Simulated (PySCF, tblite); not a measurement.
# C₂H₃P: metal-cation adducts, NMR shifts

Aim: compute the metal-cation adducts, NMR shifts of C₂H₃P (`CC#P`).

Computed with tblite 0.8.0 and PySCF 2.14.0 and routines of our own; the level stands in each step. Atoms count from 0.

## 1. The system as given

6 atoms, charge 0, multiplicity 1; geometry from: start built from the parent or by distance geometry.

## 2. Optimising the geometry with GFN2-xTB

Job settings and geometry (Å):

```
{"job": {"kind": "relax", "xc": "GFN2-xTB", "basis": "xTB"}, "charge": 0, "multiplicity": 1}
C     -0.545100    -0.010700    -0.026300
C      0.899600    -0.010300    -0.008800
P      2.451900    -0.028600     0.071700
H     -0.933000    -0.806900    -0.662800
H     -0.949500    -0.117600     1.007100
H     -0.917600     0.978200    -0.424000
```

Started as:

```bash
$ OMP_NUM_THREADS=1 python redox_run.py task.json out
```

The driver reads the jobs from task.json and runs them one after another.

Log:

```text
step      E/eV     max force
  0    -224.70270    1.032
  1    -224.72669    0.344
  2    -224.73177    0.334
  3    -224.73292    0.290
  4    -224.73362    0.058
  5    -224.73373    0.051
  6    -224.73394    0.056
  7    -224.73404    0.037
  8    -224.73409    0.029
  9    -224.73415    0.033
 10    -224.73424    0.053
 11    -224.73434    0.054
 12    -224.73440    0.026
 13    -224.73442    0.012
 14    -224.73443    0.012
 15    -224.73443    0.013
 16    -224.73444    0.008
```

Step by step:

| step | energy from step 0 (eV) | largest force (eV/Å) |
| --- | --- | --- |
| 0 | 0.0000 | 1.0318 |
| 1 | -0.0240 | 0.3437 |
| 2 | -0.0291 | 0.3339 |
| 3 | -0.0302 | 0.2902 |
| 4 | -0.0309 | 0.0582 |
| 5 | -0.0310 | 0.0509 |
| 6 | -0.0312 | 0.0561 |
| 7 | -0.0313 | 0.0365 |
| 8 | -0.0314 | 0.0293 |
| 9 | -0.0315 | 0.0325 |
| 10 | -0.0315 | 0.0533 |
| 11 | -0.0316 | 0.0539 |
| 12 | -0.0317 | 0.0262 |
| 13 | -0.0317 | 0.0117 |
| 14 | -0.0317 | 0.0116 |
| 15 | -0.0317 | 0.0135 |
| 16 | -0.0317 | 0.0077 |

Distances of close pairs at the start and the end, largest changes first:

| bond | before (Å) | after (Å) | change (Å) |
| --- | --- | --- | --- |
| C0–H5 | 1.129 | 1.092 | -0.037 |
| C0–H4 | 1.115 | 1.092 | -0.023 |
| C0–C1 | 1.445 | 1.440 | -0.005 |
| C1–P2 | 1.554 | 1.552 | -0.003 |
| C0–H3 | 1.091 | 1.092 | +0.001 |

The final coordinates are the input of the step that follows.

## 3. Vibrational analysis with GFN2-xTB

Job settings and geometry (Å):

```
{"job": {"kind": "ir", "xc": "GFN2-xTB", "basis": "xTB"}, "charge": 0, "multiplicity": 1}
C     -0.547476     0.007395    -0.020814
C      0.892272    -0.010366     0.014597
P      2.443267    -0.029562     0.053399
H     -0.922069    -0.799469    -0.653807
H     -0.953795    -0.122031     0.984371
H     -0.905955     0.958013    -0.420895
```

Log:

```text
mode    cm-1     km/mol
  1     257.1      0.58
  2     257.2      0.58
  3     828.5     13.08
  4     994.6      9.69
  5     994.7      9.69
  6    1378.2      0.37
  7    1443.2      7.06
  8    1443.4      7.08
  9    1751.5     79.27
 10    2970.7     17.97
 11    2971.3     17.97
 12    2985.0     23.16
ZPE 109.311  H(298)-E 122.170  G(298)-E 45.282 kJ/mol  S 257.89 J/(mol K)
```

Which atoms move in the most intense modes:

| cm⁻¹ | km/mol | atoms |
| --- | --- | --- |
| 828 | 13.1 | C0 52 %, P2 32 % |
| 995 | 9.7 | H3 42 %, C0 19 %, H5 19 %, H4 11 % |
| 995 | 9.7 | H4 37 %, H5 30 %, C0 19 % |
| 1443 | 7.1 | H5 47 %, H4 35 %, H3 13 % |
| 1752 | 79.3 | C1 79 %, P2 14 % |
| 2971 | 18.0 | H5 49 %, H4 43 % |
| 2971 | 18.0 | H3 58 %, H4 20 %, H5 14 % |
| 2985 | 23.2 | H3 35 %, H4 31 %, H5 31 % |

## 4. Optimising the geometry at PBE0-D3(BJ)/def2-SVP

The job, as its differences from that of step 3:

```diff
@@ -1,2 +1,2 @@
-{"job": {"kind": "ir", "xc": "GFN2-xTB", "basis": "xTB"}, "charge": 0, "multiplicity": 1}
+{"job": {"xc": "PBE0", "basis": "def2-SVP", "d3": "d3bj", "grid": 1, "kind": "geom"}, "charge": 0, "multiplicity": 1}
 C     -0.547476     0.007395    -0.020814
```

Log:

```text
step   0  E = -418.93107507  max force = 0.015662
step   1  E = -418.93149500  max force = 0.001442
step   2  E = -418.93149698  max force = 0.000126
optimisation converged
```

Wall time 4 s (1 thread of Intel Xeon Platinum 8259CL at 2.50GHz, shared host).

Along the way:

| step | energy from step 0 (eV) | largest force component (eV/Å) |
| --- | --- | --- |
| 0 | 0.0000 | 0.8054 |
| 1 | -0.0114 | 0.0742 |
| 2 | -0.0115 | 0.0065 |

Close pairs (by a distance rule), those that changed most:

| bond | before (Å) | after (Å) | change (Å) |
| --- | --- | --- | --- |
| C0–C1 | 1.440 | 1.453 | +0.013 |
| C0–H3 | 1.092 | 1.102 | +0.011 |
| C0–H4 | 1.092 | 1.102 | +0.011 |
| C0–H5 | 1.092 | 1.102 | +0.011 |
| C1–P2 | 1.552 | 1.547 | -0.004 |

The next job starts from the end point, and lists it.

| at the end point | value |
| --- | --- |
| point group (found at 0.08 Å tolerance) | C3v |
| rotational constants (GHz, main isotopes) | 157.8, 5.017, 5.017 |
| dipole moment (D) | 1.71 |

## 5. Harmonic vibrations (C2H3P): PBE0-D3(BJ)/def2-SVP

Job settings and geometry (Å):

```
{"job": {"xc": "PBE0", "basis": "def2-SVP", "d3": "d3bj", "grid": 2, "kind": "hessian"}, "charge": 0, "multiplicity": 1}
C     -0.543809     0.006694    -0.019854
C      0.908846    -0.010444     0.013029
P      2.455579    -0.029090     0.050513
H     -0.934540    -0.804272    -0.656283
H     -0.963901    -0.124257     0.990981
H     -0.919082     0.962481    -0.421102
```

Log:

```text
coarse grid: 5656 points
cycle   1  E = -418.8674979429  dE =  1.608e-01  |g| = 2.331e-01  |ddm| = 2.580e+00
cycle   2  E = -418.8383548870  dE =  2.914e-02  |g| = 3.805e-01  |ddm| = 5.818e-01
cycle   3  E = -418.8761907219  dE = -3.784e-02  |g| = 1.518e-01  |ddm| = 4.786e-01
cycle   4  E = -418.8832480293  dE = -7.057e-03  |g| = 1.094e-02  |ddm| = 1.536e-01
cycle   5  E = -418.8832735099  dE = -2.548e-05  |g| = 4.976e-03  |ddm| = 1.386e-02
cycle   6  E = -418.8832799077  dE = -6.398e-06  |g| = 5.887e-04  |ddm| = 5.226e-03
final grid: 50464 points
cycle   7  E = -418.9314813155  dE =  2.174e-06  |g| = 7.597e-03  |ddm| = 1.911e-02
cycle   8  E = -418.9313907914  dE =  9.052e-05  |g| = 1.873e-02  |ddm| = 2.336e-02
cycle   9  E = -418.9314967843  dE = -1.060e-04  |g| = 2.195e-03  |ddm| = 1.845e-02
cycle  10  E = -418.9314980890  dE = -1.305e-06  |g| = 8.881e-05  |ddm| = 1.838e-03
cycle  11  E = -418.9314980921  dE = -3.062e-09  |g| = 2.250e-05  |ddm| = 1.737e-04
cycle  12  E = -418.9314980923  dE = -1.969e-10  |g| = 3.079e-06  |ddm| = 4.193e-05
cycle  13  E = -418.9314980923  dE = -6.139e-12  |g| = 4.752e-07  |ddm| = 4.809e-06
converged SCF energy = -418.9314980923

mode    cm-1
  1     326.3
  2     326.4
  3     785.2
  4     999.1
  5     999.2
  6    1361.4
  7    1427.4
  8    1427.5
  9    1657.8
 10    3040.3
 11    3135.0
 12    3135.2
ZPE 111.378  H(298)-E 123.808  G(298)-E 47.854 kJ/mol  S 254.75 J/(mol K)
```

It took 26 s on 1 thread of Intel Xeon Platinum 8259CL at 2.50GHz, shared host; peak memory 0.85 GiB.

Zero-point energy 111.38 kJ/mol (xTB gave 109.31).

## 6. Single point (C₂H₃P): wB97X-D3(BJ)/def2-TZVP

Geometry: PBE0-D3(BJ)/def2-SVP.

Job settings and geometry (Å):

```
{"job": {"kind": "sp", "xc": "wB97X", "basis": "def2-TZVP", "d3": "d3bj", "grid": 2}, "charge": 0, "multiplicity": 1}
C     -0.543809     0.006694    -0.019854
C      0.908846    -0.010444     0.013029
P      2.455579    -0.029090     0.050513
H     -0.934540    -0.804272    -0.656283
H     -0.963901    -0.124257     0.990981
H     -0.919082     0.962481    -0.421102
```

Log:

```text
coarse grid: 5656 points
cycle   1  E = -419.3964113667  dE =  1.958e-01  |g| = 2.016e-01  |ddm| = 1.872e+00
cycle   2  E = -419.4015125981  dE = -5.101e-03  |g| = 1.897e-01  |ddm| = 2.986e-01
cycle   3  E = -419.4102372692  dE = -8.725e-03  |g| = 5.927e-02  |ddm| = 1.776e-01
cycle   4  E = -419.4112115965  dE = -9.743e-04  |g| = 1.124e-02  |ddm| = 5.975e-02
cycle   5  E = -419.4112576500  dE = -4.605e-05  |g| = 3.877e-03  |ddm| = 2.526e-02
cycle   6  E = -419.4112625075  dE = -4.858e-06  |g| = 1.090e-03  |ddm| = 7.745e-03
final grid: 50464 points
cycle   7  E = -419.4058443790  dE = -1.693e-05  |g| = 2.853e-03  |ddm| = 3.127e-02
cycle   8  E = -419.4058426782  dE =  1.701e-06  |g| = 4.022e-03  |ddm| = 4.271e-03
cycle   9  E = -419.4058467967  dE = -4.118e-06  |g| = 2.571e-04  |ddm| = 2.572e-03
cycle  10  E = -419.4058468170  dE = -2.030e-08  |g| = 1.622e-04  |ddm| = 5.119e-04
cycle  11  E = -419.4058468243  dE = -7.335e-09  |g| = 2.601e-05  |ddm| = 1.944e-04
converged SCF energy = -419.4058468243
```

Wall time 2.6 s (1 thread of Intel Xeon Platinum 8259CL at 2.50GHz, shared host).

## 7. Optimising the geometry with GFN2-xTB

This step treats C2H3CsP+, `CC#P.[Cs+]`.

Job settings and geometry (Å):

```
{"job": {"kind": "relax", "xc": "GFN2-xTB", "basis": "xTB"}, "charge": 1, "multiplicity": 1}
C     -0.527600     0.000600    -0.025100
C      0.898100    -0.001800    -0.010000
P      2.473000    -0.036700     0.053700
H     -0.937000    -0.789700    -0.676900
H     -0.967100    -0.128100     1.002300
H     -0.930100     0.960800    -0.429900
Cs     1.905200    -3.012600     1.021400
```

Log:

```text
step      E/eV     max force
  0    -220.48329    1.452
  1    -220.50553    2.068
  2    -220.53032    0.420
  3    -220.53829    0.421
  4    -220.55602    0.580
  5    -220.56396    0.459
  6    -220.57643    0.279
  7    -220.58322    0.236
  8    -220.58932    0.288
  9    -220.59567    0.296
 10    -220.60078    0.191
 11    -220.60338    0.147
 12    -220.60459    0.126
 13    -220.60586    0.123
 14    -220.60796    0.151
 15    -220.61137    0.262
 16    -220.61656    0.339
 17    -220.62333    0.275
 18    -220.62994    0.291
 19    -220.63486    0.264
 20    -220.64274    0.411
 21    -220.64956    0.366
 22    -220.65470    0.209
 23    -220.65752    0.099
 24    -220.65875    0.097
 25    -220.65946    0.084
 26    -220.66037    0.083
 27    -220.66158    0.072
 28    -220.66267    0.092
 29    -220.66336    0.097
 30    -220.66394    0.076
 31    -220.66465    0.158
 32    -220.66546    0.096
 33    -220.66611    0.064
 34    -220.66637    0.035
 35    -220.66643    0.030
 36    -220.66649    0.017
 37    -220.66652    0.008
```

Step by step: (not every step is listed)

| step | energy from step 0 (eV) | largest force (eV/Å) |
| --- | --- | --- |
| 0 | 0.0000 | 1.4516 |
| 1 | -0.0222 | 2.0682 |
| 2 | -0.0470 | 0.4204 |
| 3 | -0.0550 | 0.4214 |
| 4 | -0.0727 | 0.5798 |
| 5 | -0.0807 | 0.4588 |
| 6 | -0.0931 | 0.2790 |
| 7 | -0.0999 | 0.2359 |
| 8 | -0.1060 | 0.2878 |
| 10 | -0.1175 | 0.1912 |
| 12 | -0.1213 | 0.1265 |
| 14 | -0.1247 | 0.1513 |
| 16 | -0.1333 | 0.3392 |
| 18 | -0.1466 | 0.2915 |
| 20 | -0.1594 | 0.4107 |
| 22 | -0.1714 | 0.2092 |
| 24 | -0.1755 | 0.0973 |
| 26 | -0.1771 | 0.0833 |
| 28 | -0.1794 | 0.0920 |
| 30 | -0.1806 | 0.0764 |
| 32 | -0.1822 | 0.0960 |
| 33 | -0.1828 | 0.0638 |
| 34 | -0.1831 | 0.0351 |
| 35 | -0.1831 | 0.0299 |
| 36 | -0.1832 | 0.0174 |
| 37 | -0.1832 | 0.0078 |

Distances of close pairs at the start and the end, largest changes first:

| bond | before (Å) | after (Å) | change (Å) |
| --- | --- | --- | --- |
| C1–Cs6 | 3.338 | 3.990 | +0.652 |
| P2–Cs6 | 3.180 | 3.306 | +0.126 |
| C0–H4 | 1.125 | 1.092 | -0.033 |
| C0–H5 | 1.117 | 1.092 | -0.025 |
| C1–P2 | 1.577 | 1.562 | -0.015 |
| C0–H3 | 1.103 | 1.092 | -0.011 |
| C0–C1 | 1.426 | 1.435 | +0.009 |

The final coordinates are the input of the step that follows.

## 8. Harmonic vibrations with GFN2-xTB

Job settings and geometry (Å):

```
{"job": {"kind": "ir", "xc": "GFN2-xTB", "basis": "xTB"}, "charge": 1, "multiplicity": 1}
C     -0.687805     0.149205    -0.076670
C      0.694064    -0.210858     0.061639
P      2.250974    -0.319029     0.115774
H     -1.198852    -0.513733    -0.777588
H     -1.202635     0.112261     0.885585
H     -0.760705     1.168795    -0.461728
Cs     2.819475    -3.394154     1.188498
```

Log:

```text
mode    cm-1     km/mol
  1      25.5      0.57
  2      42.6      0.44
  3      96.6      0.64
  4     242.2      4.67
  5     269.3      5.74
  6     828.6     17.04
  7     962.7     17.38
  8     983.4      8.93
  9    1365.0     27.39
 10    1402.4     21.31
 11    1406.0     25.46
 12    1690.5    287.90
 13    2973.8      0.36
 14    2975.5      0.75
 15    2988.1      1.61
ZPE 109.173  H(298)-E 128.578  G(298)-E 22.198 kJ/mol  S 356.80 J/(mol K)
```

The strongest bands and the atoms that carry them (share of the mass-weighted mode):

| cm⁻¹ | km/mol | atoms |
| --- | --- | --- |
| 269 | 5.7 | C1 64 %, H5 12 % |
| 829 | 17.0 | C0 51 %, P2 32 % |
| 963 | 17.4 | H5 45 %, C0 19 %, H3 14 %, H4 13 % |
| 983 | 8.9 | H4 34 %, H3 33 %, C0 19 % |
| 1365 | 27.4 | H5 32 %, H3 25 %, H4 25 %, C0 18 % |
| 1402 | 21.3 | H5 51 %, H4 24 %, H3 21 % |
| 1406 | 25.5 | H3 45 %, H4 43 % |
| 1690 | 287.9 | C1 79 %, P2 14 % |

## 9. Optimising the geometry at PBE0-D3(BJ)/def2-SVP

This step treats C2H3CsP+, `CC#P.[Cs+]`.

The job, as its differences from that of step 8:

```diff
@@ -1,2 +1,2 @@
-{"job": {"kind": "ir", "xc": "GFN2-xTB", "basis": "xTB"}, "charge": 1, "multiplicity": 1}
+{"job": {"xc": "PBE0", "basis": "def2-SVP", "d3": "d3bj", "grid": 1, "kind": "geom"}, "charge": 1, "multiplicity": 1}
 C     -0.687805     0.149205    -0.076670
```

Log:

```text
step   0  E = -438.93849898  max force = 0.018940
step   1  E = -438.94223431  max force = 0.003064
step   2  E = -438.94246733  max force = 0.003407
step   3  E = -438.94270593  max force = 0.001977
step   4  E = -438.94263329  max force = 0.003776
step   5  E = -438.94283490  max force = 0.001639
step   6  E = -438.94283715  max force = 0.000308
optimisation converged
```

It took 24 s on 1 thread of Intel Xeon Platinum 8259CL at 2.50GHz, shared host.

Relaxation path: (the energy doesn't fall at every step)

| step | energy from step 0 (eV) | largest force component (eV/Å) |
| --- | --- | --- |
| 0 | 0.0000 | 0.9739 |
| 1 | -0.1016 | 0.1576 |
| 2 | -0.1080 | 0.1752 |
| 3 | -0.1145 | 0.1017 |
| 4 | -0.1125 | 0.1942 |
| 5 | -0.1180 | 0.0843 |
| 6 | -0.1180 | 0.0158 |

Distances of close pairs at the start and the end, largest changes first:

| bond | before (Å) | after (Å) | change (Å) |
| --- | --- | --- | --- |
| P2–Cs6 | 3.306 | 3.694 | +0.388 |
| C0–C1 | 1.435 | 1.451 | +0.016 |
| C0–H5 | 1.092 | 1.103 | +0.011 |
| C0–H3 | 1.092 | 1.102 | +0.011 |
| C0–H4 | 1.092 | 1.102 | +0.010 |
| C1–P2 | 1.562 | 1.555 | -0.007 |

The next job starts from the end point, and lists it.

| at the end point | value |
| --- | --- |
| point group (found at 0.08 Å tolerance) | Cs |
| rotational constants (GHz, main isotopes) | 5.690, 0.806, 0.709 |

## 10. Harmonic vibrations (C₂H₃CsP+): PBE0-D3(BJ)/def2-SVP

Job settings and geometry (Å):

```
{"job": {"xc": "PBE0", "basis": "def2-SVP", "d3": "d3bj", "grid": 2, "kind": "hessian"}, "charge": 1, "multiplicity": 1}
C     -0.659616     0.034420    -0.043382
C      0.790466     0.011274    -0.013249
P      2.340313     0.131544    -0.026757
H     -1.065503    -0.740727    -0.713848
H     -1.088365    -0.108191     0.962142
H     -1.008232     1.011825    -0.417276
Cs     2.605352    -3.347318     1.188196
```

Log:

```text
coarse grid: 33056 points
cycle   1  E = -438.9214815056  dE = -2.948e+00  |g| = 2.467e-01  |ddm| = 3.108e+00
cycle   2  E = -438.9360455754  dE = -1.456e-02  |g| = 1.477e-01  |ddm| = 7.132e-01
cycle   3  E = -438.9378186826  dE = -1.773e-03  |g| = 1.280e-01  |ddm| = 2.685e-01
cycle   4  E = -438.9425926568  dE = -4.774e-03  |g| = 2.837e-02  |ddm| = 1.397e-01
cycle   5  E = -438.9428307422  dE = -2.381e-04  |g| = 4.877e-03  |ddm| = 3.313e-02
cycle   6  E = -438.9428365465  dE = -5.804e-06  |g| = 1.406e-03  |ddm| = 5.766e-03
final grid: 65872 points
cycle   7  E = -438.9428166626  dE = -2.211e-08  |g| = 1.483e-03  |ddm| = 3.704e-03
cycle   8  E = -438.9428160638  dE =  5.989e-07  |g| = 2.023e-03  |ddm| = 3.744e-03
cycle   9  E = -438.9428170843  dE = -1.021e-06  |g| = 8.835e-04  |ddm| = 2.582e-03
cycle  10  E = -438.9428173175  dE = -2.332e-07  |g| = 4.233e-05  |ddm| = 8.009e-04
cycle  11  E = -438.9428173180  dE = -5.480e-10  |g| = 1.990e-06  |ddm| = 5.776e-05
cycle  12  E = -438.9428173180  dE =  4.547e-13  |g| = 6.778e-07  |ddm| = 4.960e-06
converged SCF energy = -438.9428173180

mode    cm-1
  1      28.6
  2      44.6
  3      84.2
  4     329.2
  5     340.6
  6     781.8
  7     979.8
  8     996.1
  9    1359.4
 10    1416.9
 11    1417.4
 12    1630.1
 13    3042.9
 14    3139.5
 15    3142.4
ZPE 112.051  H(298)-E 130.987  G(298)-E 25.307 kJ/mol  S 354.45 J/(mol K)
```

Run time: 72 s. Hardware: 1 thread of Intel Xeon Platinum 8259CL at 2.50GHz, shared host; peak memory 1.3 GiB.

Zero-point energy 112.05 kJ/mol (xTB gave 109.17).

## 11. Single point (C₂H₃CsP+): wB97X-D3(BJ)/def2-TZVP

Geometry: PBE0-D3(BJ)/def2-SVP.

The job, as its differences from that of step 10:

```diff
@@ -1,2 +1,2 @@
-{"job": {"xc": "PBE0", "basis": "def2-SVP", "d3": "d3bj", "grid": 2, "kind": "hessian"}, "charge": 1, "multiplicity": 1}
+{"job": {"kind": "sp", "xc": "wB97X", "basis": "def2-TZVP", "d3": "d3bj", "grid": 2}, "charge": 1, "multiplicity": 1}
 C     -0.659616     0.034420    -0.043382
```

Log:

```text
coarse grid: 33056 points
cycle   1  E = -439.4106854842  dE = -2.958e+00  |g| = 3.211e-01  |ddm| = 2.541e+00
cycle   2  E = -439.4164325389  dE = -5.747e-03  |g| = 3.108e-01  |ddm| = 5.451e-01
cycle   3  E = -439.4398172471  dE = -2.338e-02  |g| = 8.957e-02  |ddm| = 2.515e-01
cycle   4  E = -439.4420172616  dE = -2.200e-03  |g| = 1.393e-02  |ddm| = 8.234e-02
cycle   5  E = -439.4420858414  dE = -6.858e-05  |g| = 4.457e-03  |ddm| = 2.487e-02
cycle   6  E = -439.4420953833  dE = -9.542e-06  |g| = 1.666e-03  |ddm| = 1.143e-02
final grid: 65872 points
cycle   7  E = -439.4420717985  dE = -8.214e-07  |g| = 1.357e-03  |ddm| = 1.053e-02
cycle   8  E = -439.4420715313  dE =  2.672e-07  |g| = 1.885e-03  |ddm| = 2.332e-03
cycle   9  E = -439.4420724094  dE = -8.781e-07  |g| = 1.781e-04  |ddm| = 1.133e-03
cycle  10  E = -439.4420724240  dE = -1.462e-08  |g| = 1.049e-04  |ddm| = 2.622e-04
cycle  11  E = -439.4420724308  dE = -6.757e-09  |g| = 1.020e-05  |ddm| = 3.040e-04
converged SCF energy = -439.4420724308
```

It took 6 s on 1 thread of Intel Xeon Platinum 8259CL at 2.50GHz, shared host; peak memory 0.61 GiB.

## 12. Relaxing the molecule with GFN2-xTB

This step treats C₂H₃LiP+, `CC#P.[Li+]`.

Job settings and geometry (Å):

```
{"job": {"kind": "relax", "xc": "GFN2-xTB", "basis": "xTB"}, "charge": 1, "multiplicity": 1}
C     -0.527600     0.000600    -0.025100
C      0.898100    -0.001800    -0.010000
P      2.473000    -0.036700     0.053700
H     -0.937000    -0.789700    -0.676900
H     -0.967100    -0.128100     1.002300
H     -0.930100     0.960800    -0.429900
Li     1.397300     1.641900     1.228800
```

Log:

```text
step      E/eV     max force
  0    -221.41399    1.384
  1    -221.45143    1.287
  2    -221.47948    0.642
  3    -221.50321    0.663
  4    -221.54927    0.653
  5    -221.56099    0.335
  6    -221.56801    0.259
  7    -221.57211    0.237
  8    -221.57589    0.214
  9    -221.57895    0.191
 10    -221.58137    0.135
 11    -221.58293    0.137
 12    -221.58433    0.181
 13    -221.58642    0.209
 14    -221.58877    0.159
 15    -221.59032    0.106
 16    -221.59111    0.091
 17    -221.59189    0.139
 18    -221.59293    0.165
 19    -221.59434    0.143
 20    -221.59599    0.129
 21    -221.59784    0.136
 22    -221.59986    0.167
 23    -221.60200    0.153
 24    -221.60454    0.183
 25    -221.60728    0.208
 26    -221.60907    0.112
 27    -221.60938    0.029
 28    -221.60941    0.014
 29    -221.60943    0.012
 30    -221.60944    0.009
```

Step by step:

| step | energy from step 0 (eV) | largest force (eV/Å) |
| --- | --- | --- |
| 0 | 0.0000 | 1.3841 |
| 1 | -0.0374 | 1.2874 |
| 2 | -0.0655 | 0.6421 |
| 3 | -0.0892 | 0.6628 |
| 4 | -0.1353 | 0.6525 |
| 5 | -0.1470 | 0.3352 |
| 6 | -0.1540 | 0.2592 |
| 7 | -0.1581 | 0.2373 |
| 8 | -0.1619 | 0.2144 |
| 9 | -0.1650 | 0.1913 |
| 10 | -0.1674 | 0.1347 |
| 11 | -0.1689 | 0.1372 |
| 12 | -0.1703 | 0.1807 |
| 13 | -0.1724 | 0.2088 |
| 14 | -0.1748 | 0.1593 |
| 15 | -0.1763 | 0.1056 |
| 16 | -0.1771 | 0.0905 |
| 17 | -0.1779 | 0.1389 |
| 18 | -0.1789 | 0.1649 |
| 19 | -0.1803 | 0.1430 |
| 20 | -0.1820 | 0.1289 |
| 21 | -0.1838 | 0.1360 |
| 22 | -0.1859 | 0.1665 |
| 23 | -0.1880 | 0.1530 |
| 24 | -0.1905 | 0.1833 |
| 25 | -0.1933 | 0.2082 |
| 26 | -0.1951 | 0.1124 |
| 27 | -0.1954 | 0.0287 |
| 28 | -0.1954 | 0.0140 |
| 29 | -0.1954 | 0.0117 |
| 30 | -0.1954 | 0.0089 |

Distances of close pairs at the start and the end, largest changes first:

| bond | before (Å) | after (Å) | change (Å) |
| --- | --- | --- | --- |
| C1–Li6 | 2.118 | 2.322 | +0.204 |
| P2–Li6 | 2.314 | 2.486 | +0.172 |
| C0–H4 | 1.125 | 1.093 | -0.032 |
| C0–H5 | 1.117 | 1.093 | -0.024 |
| C0–C1 | 1.426 | 1.445 | +0.019 |
| C0–H3 | 1.103 | 1.094 | -0.010 |
| C1–P2 | 1.577 | 1.571 | -0.006 |

The end geometry stands in the next job.

## 13. Vibrational analysis with GFN2-xTB

Job settings and geometry (Å):

```
{"job": {"kind": "ir", "xc": "GFN2-xTB", "basis": "xTB"}, "charge": 1, "multiplicity": 1}
C     -0.600547    -0.011209    -0.040840
C      0.830670     0.122911     0.105115
P      2.378032    -0.115315    -0.020662
H     -0.804726    -0.854342    -0.706732
H     -1.089038    -0.215142     0.914960
H     -1.048432     0.880505    -0.485938
Li     1.740696     1.839629     1.376982
```

Log:

```text
mode    cm-1     km/mol
  1     -34.7      6.33
  2      94.9     29.43
  3     267.2     17.71
  4     280.6      9.66
  5     338.8    108.42
  6     820.8     28.53
  7     971.4     17.35
  8     989.7      7.53
  9    1367.9     31.61
 10    1402.6     22.27
 11    1402.9     25.71
 12    1636.2    153.95
 13    2962.8      0.15
 14    2964.1      0.22
 15    2979.6      5.13
ZPE 110.738  H(298)-E 128.719  G(298)-E 35.055 kJ/mol  S 314.15 J/(mol K)
```

The strongest bands and the atoms that carry them (share of the mass-weighted mode):

| cm⁻¹ | km/mol | atoms |
| --- | --- | --- |
| 95 | 29.4 | Li6 68 %, C0 13 %, P2 11 % |
| 267 | 17.7 | C1 70 % |
| 339 | 108.4 | Li6 77 %, C1 15 % |
| 821 | 28.5 | C0 50 %, P2 31 % |
| 1368 | 31.6 | H3 32 %, H5 25 %, H4 25 %, C0 17 % |
| 1403 | 22.3 | H5 50 %, H4 24 %, H3 21 % |
| 1403 | 25.7 | H4 42 %, H3 39 %, H5 15 % |
| 1636 | 153.9 | C1 79 %, P2 14 % |

[end of part 1 of 3]
